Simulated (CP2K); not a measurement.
# C2H4Si (Si(CCH)H3) at GFN2-xTB

Aim: the vertical ionisation energy of C2H4Si (Si(CCH)H3) at GFN2-xTB, from 2 runs. 

The results are computed with CP2K 2026.2.

3 further runs of the same task are left out: 1 that didn't finish, 2 set aside as unsound or not needed.

**1. The structure to begin with**

The species is C2H4Si (7 atoms), meant as a singlet with charge 0. SMILES: `[H][Si]([H])([H])C#C`. The coordinates come from a GFN2-xTB relaxation.

Bond lengths: Si1–C2 1.848 Å, C2–C3 1.202 Å, C3–H4 1.052 Å, Si1–H5 1.465 Å, Si1–H6 1.464 Å, Si1–H7 1.465 Å. Angles: Si1–C2–C3 179.3°, C2–Si1–H5 108.0°, C2–Si1–H6 108.2°, C2–Si1–H7 108.1°, C2–C3–H4 179.9°, H5–Si1–H6 110.8°, H5–Si1–H7 110.8°, H6–Si1–H7 110.8°.

**2. Energy and gradient at GFN2-xTB**

Contents of mol.inp:

```
&GLOBAL
    PROJECT mol
    RUN_TYPE ENERGY_FORCE
    PRINT_LEVEL MEDIUM
&END GLOBAL

&FORCE_EVAL
    METHOD QUICKSTEP
    &DFT
        ! Quickstep
        &QS
            METHOD XTB
            EPS_DEFAULT 1.0E-10
            &XTB
                GFN_TYPE TBLITE
                &TBLITE
                    METHOD GFN2
                &END TBLITE
                CHECK_ATOMIC_CHARGES F
            &END XTB
        &END QS
        ! no periodic images
        &POISSON
            PERIODIC NONE
            POISSON_SOLVER ANALYTIC
        &END POISSON
        ! SCF settings
        &SCF
            SCF_GUESS ATOMIC
            EPS_SCF 1.0E-06
            MAX_SCF 150
            ADDED_MOS 4
            &DIAGONALIZATION
                ALGORITHM STANDARD
            &END DIAGONALIZATION
            &MIXING
                METHOD DIRECT_P_MIXING
                ALPHA 0.4
            &END MIXING
            &SMEAR ON
                METHOD FERMI_DIRAC
                ELECTRONIC_TEMPERATURE [K] 300
            &END SMEAR
        &END SCF
        &PRINT
            &MOMENTS
                PERIODIC F
                REFERENCE COM
                MAX_MOMENT 1
            &END MOMENTS
            &MO ON
                ENERGIES T
                OCCUPATION_NUMBERS T
                NDIGITS 6
                &EACH
                    QS_SCF 0
                &END EACH
                ADD_LAST NUMERIC
            &END MO
            &HIRSHFELD OFF
            &END HIRSHFELD
        &END PRINT
    &END DFT
    ! atoms, cell and kinds
    &SUBSYS
        ! box in angstrom
        &CELL
            ABC 14.1 14.4 16.6
            PERIODIC NONE
        &END CELL
        &COORD
            Si    -0.001310     0.003080    -1.091050
            C     -0.008950     0.001360     0.757280
            C      0.000000    -0.004760     1.959370
            H      0.006250    -0.009300     3.011790
            H      1.393830     0.007600    -1.537640
            H     -0.698780     1.206490    -1.549220
            H     -0.691030    -1.204480    -1.550540
        &END COORD
        &TOPOLOGY
            &CENTER_COORDINATES
            &END CENTER_COORDINATES
        &END TOPOLOGY
    &END SUBSYS
    ! extra output
    &PRINT
        &FORCES ON
        &END FORCES
    &END PRINT
&END FORCE_EVAL
```

Run with:

```bash
$ OMP_NUM_THREADS=1 cp2k.psmp mol.inp > mol.out
```

Output:

```text
CP2K| version string:                                       CP2K version 2026.2
 CP2K| Input file name                                                   mol.inp

 GLOBAL| Basis set file name                                           BASIS_SET
 GLOBAL| Potential file name                                           POTENTIAL
 GLOBAL| Coordinate file name                                      __STD_INPUT__
 GLOBAL| Method name                                                        CP2K
 GLOBAL| Project name                                                        mol
 GLOBAL| Run type                                                   ENERGY_FORCE
 GLOBAL| FFT library                                                       FFTW3
 GLOBAL| Diagonalization library                                       ScaLAPACK
 GLOBAL| Global print level                                               MEDIUM
 GLOBAL| Total number of message passing processes                             1
 GLOBAL| Number of threads for this process                                    1
 GLOBAL| CPU model name                                                  UNKNOWN

 CELL| Volume [angstrom^3]:                                          3370.464000
 CELL| Vector a [angstrom]:      14.100     0.000     0.000   |a| =    14.100000
 CELL| Vector b [angstrom]:       0.000    14.400     0.000   |b| =    14.400000
 CELL| Vector c [angstrom]:       0.000     0.000    16.600   |c| =    16.600000
 CELL| Angle (b,c), alpha [degree]:                                    90.000000
 CELL| Angle (a,c), beta  [degree]:                                    90.000000
 CELL| Angle (a,b), gamma [degree]:                                    90.000000
 CELL| Numerically orthorhombic:                                             YES
 CELL| Periodicity                                                          NONE

 GENERATE|  Preliminary Number of Bonds generated:                             0
 GENERATE|  Achieved consistency in connectivity generation.

                  #####   #####        #     #   #     #       #
                 #     # #     #      #    ##### #     #   # #####  ####
                 #     # #           #       #   ###   #       #   #    #
                 #     #  #####     #        #   #  #  #   #   #   ######
                 #   # #       #   #         #   #   # #   #   #   #
                 #    #  #     #  #          #   #  #  # # #   #    #   #
                  #### #  #####  #           #   ###   ##  #   #     ###

                                   GFN2-xTB
                                 Version 0.0

 xTB| Parameter file                                             xTB1_parameters
 xTB| Basis expansion STO-NG                                                   6
 xTB| Basis expansion STO-NG for Hydrogen                                      4
 xTB| Repulsive pair potential accuracy                               0.1000E-09
 xTB| Repulsive enhancement factor                                      0.000000
 xTB| Halogen interaction potential                                            T
 xTB| Halogen interaction potential cutoff radius                         20.000
 xTB| Nonbonded interactions                                                   F
 xTB| vdW potential type:                                              DFTD3(BJ)
 xTB| D3 Dispersion: Parameter                                         dftd3.dat
 xTB| Huckel constants ks kp kd                        1.850     2.250     2.000
 xTB| Huckel constants ksp k2sh                                  2.080     2.850
 xTB| Mataga-Nishimoto exponent                                            2.000
 xTB| Repulsion potential exponent                                         1.500
 xTB| Coordination number scaling kcn(s) kcn(p) kc     0.006    -0.003    -0.005
 xTB| Electronegativity scaling                                           -0.007
 xTB| Halogen potential scaling kxr kx2                          1.300     0.440
 xTB| SCC mixer:                                                       AUTO
 xTB| tblite accuracy:                                                 1.000E+00
 xTB| tblite SCC mixer damping:                                            0.400
 xTB| tblite SCC mixer iterations:                                           250
 xTB| tblite SCC mixer memory:                                               250
 xTB| tblite SCC mixer solver:                                         GVD
 xTB| tblite SCC mixer omega0:                                         1.000E-02
 xTB| tblite SCC mixer min weight:                                     1.000E+00
 xTB| tblite SCC mixer max weight:                                     1.000E+05
 xTB| tblite SCC mixer weight factor:                                  1.000E-02

 ATOMIC KIND INFORMATION

  1. Atomic kind: Si                                    Number of atoms:       1

     Orbital Basis Set                                                 Si_STO-4G

       Number of orbital shell sets:                                           3
       Number of orbital shells:                                               3
       Number of primitive Cartesian functions:                               11
       Number of Cartesian basis functions:                                   10
       Number of spherical basis functions:                                    9
       Norm type:                                                              3

     AE Potential information for                                        Silicon
       Gaussian exponent of the core charge distribution:               1.623245
       Electronic configuration (s p d ...):                       2   2   0   0

[... 92 lines left out ...]
 Extrapolation method: initial_guess

 Number of electrons:                                                         16
 Number of occupied orbitals:                                                  8
 Number of molecular orbitals:                                                21

 Number of orbital functions:                                                 21
 Number of independent orbital functions:                                     21

 SCF WAVEFUNCTION OPTIMIZATION

  Step     Update method      Time    Convergence         Total energy    Change
  ------------------------------------------------------------------------------
     1 TBLite/Diag 0.40E+00    0.0     0.74558644        -6.9128452552 -6.91E+00
     2 TBLite/Diag 0.40E+00    0.0     0.83252812        -7.5764779735 -6.64E-01
     3 TBLite/Diag 0.40E+00    0.0     0.47700175        -7.9062274520 -3.30E-01
     4 TBLite/Diag 0.40E+00    0.0     0.18854622        -7.9510801467 -4.49E-02
     5 TBLite/Diag 0.40E+00    0.0     0.00606763        -7.9532854930 -2.21E-03
     6 TBLite/Diag 0.40E+00    0.0     0.04443398        -7.9649640962 -1.17E-02
     7 TBLite/Diag 0.40E+00    0.0     0.01598531        -7.9662436129 -1.28E-03
     8 TBLite/Diag 0.40E+00    0.0     0.00880855        -7.9664910546 -2.47E-04
     9 TBLite/Diag 0.40E+00    0.0     0.00233129        -7.9665057393 -1.47E-05
    10 TBLite/Diag 0.40E+00    0.0     0.00030394        -7.9665062621 -5.23E-07
    11 TBLite/Diag 0.40E+00    0.0     0.00039256        -7.9665065513 -2.89E-07
    12 TBLite/Diag 0.40E+00    0.0     0.00004426        -7.9665065599 -8.61E-09
    13 TBLite/Diag 0.40E+00    0.0     0.00001128        -7.9665065603 -4.17E-10
    14 TBLite/Diag 0.40E+00    0.0     0.00000663        -7.9665065604 -7.65E-11
    15 TBLite/Diag 0.40E+00    0.0     0.00000008        -7.9665065604 -2.13E-14

  *** SCF run converged in    15 steps ***

  Core Hamiltonian energy:                                     -8.16577881376064
  Repulsive potential energy:                                   0.17685425178997
  Electrostatic energy:                                         0.02567376028644
  Self-consistent dispersion energy:                           -0.00325631986875
  Non-self consistent dispersion energy:                        0.00000056119077
  Correction for halogen bonding:                               0.00000000000000
  Electronic entropic energy:                                  -0.00000000000000
  Fermi energy:                                                -0.24128977130838

  Total energy:                                                -7.96650656036221
  Total energy (extrapolated to T->0):                         -7.96650656036221

 MULLIKEN POPULATION ANALYSIS

  # Atom   Element   Kind        Atomic population                    Net charge
       1     Si         1                 3.547083                      0.452917
       2     C          2                 4.125120                     -0.125120
       3     C          2                 4.080070                     -0.080070
       4     H          3                 0.930177                      0.069823
       5     H          3                 1.105966                     -0.105966
       6     H          3                 1.105749                     -0.105749
       7     H          3                 1.105837                     -0.105837
 # Total charge                          16.000000                     -0.000000

 TB_DIPOLE| Dipole type                                             non-periodic
 TB_DIPOLE| Ref. Point [Bohr]      12.66133363      13.60567673      14.31574880
 TB_DIPOLE| Moment [a.u.]           0.00055920       0.00008457      -0.08434107
 TB_DIPOLE| Moment [Debye]          0.00142135       0.00021496      -0.21437359
 TB_DIPOLE| Derivative [a.u.]       0.00000000       0.00000000       0.00000000

 MO| EIGENVALUES AND OCCUPATION NUMBERS
 MO|
 MO|  Index      Eigenvalue [a.u.]        Eigenvalue [eV]             Occupation
 MO|      1              -0.712396             -19.385273               2.000000
 MO|      2              -0.598519             -16.286532               2.000000
 MO|      3              -0.511135             -13.908689               2.000000
[... 17 lines of this table left out ...]
 MO|     21               1.361721              37.054320               0.000000
 MO| Sum:                                                              16.000000
 MO| E(Fermi):           -0.241290 a.u.         -6.565829 eV
 MO| Band gap:            0.203349 a.u.          5.533420 eV

 ENERGY| Total FORCE_EVAL ( QS ) energy [hartree]             -7.966506560362211

 FORCES| Atomic forces [hartree/bohr]
 FORCES|   Atom     x               y               z               |f|
 FORCES|      1  4.27611215E-06 -8.27438447E-06  1.97200531E-04   1.97420364E-04
 FORCES|      2  2.17951864E-04 -8.59653373E-05 -2.60791461E-05   2.35739637E-04
 FORCES|      3 -1.40857238E-06  9.64556374E-06 -2.91852161E-05   3.07700799E-05
[... 4 lines of this table left out ...]
 FORCES| Sum    -3.34611895E-17  9.92044988E-18 -2.37630011E-16
 FORCES| Total atomic force                                       2.40179285E-16

 MEMORY| Estimated peak process memory [MiB]                                 139

 -------------------------------------------------------------------------------
 ----                             MULTIGRID INFO                            ----
 -------------------------------------------------------------------------------
 total grid count     :           506              cutoff [a.u.]            1.00

 -------------------------------------------------------------------------------
 -                                                                             -
 -                                T I M I N G                                  -
 -                                                                             -
 -------------------------------------------------------------------------------
 SUBROUTINE                       CALLS  ASD         SELF TIME        TOTAL TIME
                                MAXIMUM       AVERAGE  MAXIMUM  AVERAGE  MAXIMUM
 CP2K                                 1  1.0    0.004    0.004    0.049    0.049
 qs_forces                            1  2.0    0.000    0.000    0.039    0.039
 qs_energies                          1  3.0    0.000    0.000    0.036    0.036
 scf_env_do_scf                       1  4.0    0.000    0.000    0.031    0.031
 scf_env_do_scf_inner_loop           15  5.0    0.003    0.003    0.031    0.031
 qs_scf_new_mos                      15  6.0    0.000    0.000    0.021    0.021
 cp_dbcsr_plus_fm_fm_t               17  7.9    0.000    0.000    0.013    0.013
 calculate_dm_sparse                 16  7.0    0.000    0.000    0.013    0.013
 dbcsr_multiply_generic              17  8.9    0.001    0.001    0.010    0.010
 rebuild_ks_matrix                   16  6.8    0.000    0.000    0.005    0.005
 build_tblite_ks_matrix              16  7.8    0.005    0.005    0.005    0.005
 qs_init_subsys                       1  2.0    0.001    0.001    0.005    0.005
 make_m2s                            34  9.9    0.000    0.000    0.005    0.005
 qs_ks_update_qs_env                 15  6.0    0.000    0.000    0.005    0.005
 copy_dbcsr_to_fm                    31  7.4    0.000    0.000    0.005    0.005
 -------------------------------------------------------------------------------

 -------------------------------------------------------------------------------
```

Wall time 0.44 s (1 thread of Arm Neoverse N1, shared host); peak memory 0.14 GiB.

(Part 1 of 2 ends here.)
